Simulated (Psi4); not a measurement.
**CHClF2 (difluorochloromethane): B3LYP/6-31G(d) (spherical functions)**

Aim: the vertical singlet–triplet gap of CHClF2 (difluorochloromethane) at B3LYP/6-31G* (spherical functions), from 2 runs. 

Program for the calculation: Psi4 1.11.

2 further runs of the same task are left out: 2 set aside as unsound or not needed.

## (1) The structure to begin with

The species is CHClF2 (5 atoms), meant as a singlet with charge 0. As SMILES, `FC(F)Cl`. The coordinates come from a PBE0-D4/def2-TZVP relaxation.

Bond lengths: F1–C2 1.334 Å, C2–F3 1.334 Å, C2–Cl4 1.763 Å, C2–H5 1.090 Å. Angles: F1–C2–F3 108.3°, F1–C2–Cl4 109.7°, F3–C2–Cl4 109.7°, F1–C2–H5 110.0°, F3–C2–H5 110.0°, Cl4–C2–H5 109.0°.

## (2) A single-point energy at B3LYP/6-31G(d) (spherical functions)

The input, input.json:

```json
{
  "schema_name": "qcschema_input",
  "schema_version": 1,
  "molecule": {
    "schema_name": "qcschema_molecule",
    "schema_version": 2,
    "symbols": ["F", "C", "F", "Cl", "H"],
    "geometry": [0.07351035, -1.07355341, 2.30981224, 0.20673604, 0.04459754, 0.05347925, 1.59530679, -1.40954672, -1.46812823, -2.85537617, 0.39476379, -1.2109365, 1.07449827, 1.90446599, 0.23772755],
    "molecular_charge": 0,
    "molecular_multiplicity": 1,
    "fix_symmetry": "c1",
    "fix_com": true,
    "fix_orientation": true
  },
  "driver": "energy",
  "model": {
    "method": "b3lyp",
    "basis": "6-31G*"
  },
  "keywords": {
    "puream": true,
    "e_convergence": 1e-09,
    "d_convergence": 1e-08,
    "scf_type": "pk",
    "dft_radial_points": 99,
    "dft_spherical_points": 590
  }
}
```

Started as:

```
$ psi4 --qcschema input.json -n 1 --memory 1600MB
```

stdout:

```text
[...]
  Running in c1 symmetry.
[...]
  Nuclear repulsion =  168.406745107475018
[...]
  Multiplicity = 1
[...]
  Nalpha       = 21
  Nbeta        = 21
[...]
    Number of basis functions: 62
[...]
   @RKS iter   1:  -698.52167598007054   -1.17746e-01   5.77043e-03 ADIIS/DIIS
[...]
   @RKS iter  11:  -698.56532894984866   -3.41061e-13   3.47288e-09 DIIS
[...]
    Orbital Energies [Eh]
    ---------------------
    Doubly Occupied:
       1A   -101.539615     2A    -24.729275     3A    -24.729216
       4A    -10.408695     5A     -9.474936     6A     -7.237818
       7A     -7.227996     8A     -7.227873     9A     -1.291461
      10A     -1.227033    11A     -0.879473    12A     -0.697284
      13A     -0.588866    14A     -0.576997    15A     -0.544201
      16A     -0.447208    17A     -0.439072    18A     -0.423794
      19A     -0.375660    20A     -0.335617    21A     -0.335009
[...]
  @RKS Final Energy:  -698.56532894984866
   => Energetics <=
    Nuclear Repulsion Energy =            168.4067451074750181
    One-Electron Energy =               -1300.7805596017133212
    Two-Electron Energy =                 478.2052598594099777
    DFT Exchange-Correlation Energy =     -44.3967743150201954
    Empirical Dispersion Energy =           0.0000000000000000
    VV10 Nonlocal Energy =                  0.0000000000000000
    Total Energy =                       -698.5653289498484355
[...]
 Multipole Moments:
 ------------------------------------------------------------------------------------
     Multipole            Electronic (a.u.)      Nuclear  (a.u.)        Total (a.u.)
 ------------------------------------------------------------------------------------
 L = 1.  Multiply by 2.5417464519 to convert [e a0] to [Debye]
 Dipole X            :         31.4919793          -31.2071261            0.2848531
 Dipole Y            :         13.9327199          -13.4648655            0.4678544
 Dipole Z            :         12.5250678          -12.4521614            0.0729064
 Magnitude           :                                                    0.5525797
[...]
```

The result, in JSON:

```text
{
 "driver": "energy",
 "model": {
  "method": "b3lyp",
  "basis": "6-31G*"
 },
 "success": true,
 "return_result": -698.5653289498487,
 "properties": {
  "calcinfo_nbasis": 62,
  "calcinfo_nmo": 62,
  "calcinfo_nalpha": 21,
  "calcinfo_nbeta": 21,
  "calcinfo_natom": 5,
  "nuclear_repulsion_energy": 168.40674510747502,
  "return_energy": -698.5653289498487,
  "scf_one_electron_energy": -1300.7805596017133,
  "scf_two_electron_energy": 478.20525985941,
  "scf_xc_energy": -44.396774315020195,
  "scf_dipole_moment": [0.28485313094167, 0.4678543525905763, 0.0729064039388696],
  "scf_total_energy": -698.5653289498487,
  "scf_iterations": 11
 }
}
```

It took 7.8 s on 1 thread of Intel Xeon 6975P-C (Granite Rapids), shared host; peak memory 0.68 GiB.

## (3) The triplet at the same level

The input, job.inp:

```
memory 1600 MB

molecule system {
  0 3
  F      0.038900    -0.568100     1.222300
  C      0.109400     0.023600     0.028300
  F      0.844200    -0.745900    -0.776900
  Cl    -1.511000     0.208900    -0.640800
  H      0.568600     1.007800     0.125800
  symmetry c1
  no_reorient
  no_com
}

set {
  basis 6-31G*
  reference uks
  puream true
  e_convergence 1e-09
  d_convergence 1e-08
  scf_type pk
  dft_radial_points 99
  dft_spherical_points 590
  maxiter 100
}

energy_value, wavefunction = energy('b3lyp', return_wfn=True)
oeprop(wavefunction, 'QUADRUPOLE', 'DIPOLE', 'MAYER_INDICES', title='B3LYP')
```

Started as:

```
$ psi4 -i job.inp -o job.out -n 1
```

job.out:

```text
[...]
  Running in c1 symmetry.
[...]
  Nuclear repulsion =  168.406744960820134
[...]
  Multiplicity = 3
[...]
  Nalpha       = 22
  Nbeta        = 20
[...]
    Number of basis functions: 62
[...]
   @UKS iter   1:  -698.23499933200333    1.68930e-01   6.04779e-03 ADIIS/DIIS
[...]
   @UKS iter  20:  -698.28929489918005   -7.32143e-11   8.14725e-09 DIIS
[...]
   @S^2 Observed:                2.003066372E+00
[...]
    Orbital Energies [Eh]
    ---------------------
    Alpha Occupied:
       1A   -101.612667     2A    -24.702878     3A    -24.702829
       4A    -10.309882     5A     -9.540515     6A     -7.311168
       7A     -7.296327     8A     -7.289827     9A     -1.264741
      10A     -1.201017    11A     -0.928286    12A     -0.691329
      13A     -0.569835    14A     -0.550812    15A     -0.549264
      16A     -0.441653    17A     -0.431622    18A     -0.412150
      19A     -0.403750    20A     -0.371946    21A     -0.371313
      22A     -0.068860
    Alpha Virtual:
      23A      0.116766    24A      0.140786    25A      0.188024
[...]
  @UKS Final Energy:  -698.28929489918005
   => Energetics <=
    Nuclear Repulsion Energy =            168.4067449608201343
    One-Electron Energy =               -1300.4158971376182308
    Two-Electron Energy =                 478.1518244679886607
    DFT Exchange-Correlation Energy =     -44.4319671903704929
    Empirical Dispersion Energy =           0.0000000000000000
    VV10 Nonlocal Energy =                  0.0000000000000000
    Total Energy =                       -698.2892948991799358
[...]
 Multipole Moments:
 ------------------------------------------------------------------------------------
     Multipole            Electronic (a.u.)      Nuclear  (a.u.)        Total (a.u.)
 ------------------------------------------------------------------------------------
 L = 1.  Multiply by 2.5417464519 to convert [e a0] to [Debye]
 Dipole X            :         31.1109470          -31.2071262           -0.0961792
 Dipole Y            :         13.9103440          -13.4648656            0.4454784
 Dipole Z            :         12.3736185          -12.4521613           -0.0785429
 Magnitude           :                                                    0.4624613
 L = 2.  Multiply by 1.3450342976 to convert [e a0^2] to [Debye ang]
 Quadrupole XX       :       -185.1231814          162.9685959          -22.1545855
 Quadrupole XY       :         39.1032783          -38.0089107            1.0943676
[...]
```

Run time: 18 s. Hardware: 1 thread of Intel Xeon 6975P-C (Granite Rapids), shared host; peak memory 0.68 GiB.

## (4) Results

Level: B3LYP/6-31G* (spherical functions).

| quantity | value |
| --- | --- |
| singlet: total energy | -698.56533 Eh |
| singlet: dipole moment | 1.40 D |
| singlet: HOMO energy | -9.12 eV |
| singlet: LUMO energy | 0.46 eV |
| singlet: HOMO–LUMO gap | 9.57 eV |
| triplet: total energy | -698.28929 Eh |
| triplet: dipole moment | 1.18 D |
| triplet: HOMO energy (highest over α and β) | -1.87 eV |
| triplet: ⟨S²⟩ | 2.003 |
| vertical energy of the triplet above the singlet | 7.511 eV |

What this shows: At this shape the triplet lies 7.51 eV (173 kcal/mol) above the singlet.
